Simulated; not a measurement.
For TlInTe2 (I4/mcm, No. 140), LDA (plane waves, PAW) gives:

| Item | Result |
|---|---|
| lattice constant a | 8.286 Å |
| lattice parameter c | 7.045 Å |
| cohesive energy | 3.43 eV/atom |

Question: What does r²SCAN+rVV10 (plane waves, PAW) give for the same quantities?

Answer: 
- lattice constant a: 8.523 Å (rises by 2.9 %)
- lattice parameter c: 7.221 Å (goes up by 2.5 %)
- cohesive energy: 2.98 eV/atom (drops by 0.45 eV/atom)

Changes are worked out from the printed values.

Unless a cell is named, each level is at its own relaxed cell (LDA 30.23, r²SCAN+rVV10 32.78 Å³/atom).

Levels without +SOC leave out spin–orbit coupling, which shifts energies and cells of such heavy elements.

Caveats: LDA has no dispersion term either, though it tends to give short spacings of layers, chains or molecules (LDA). The program's density-functional and Hartree–Fock values are scalar-relativistic unless marked +SOC, with PAW data made under PBE.
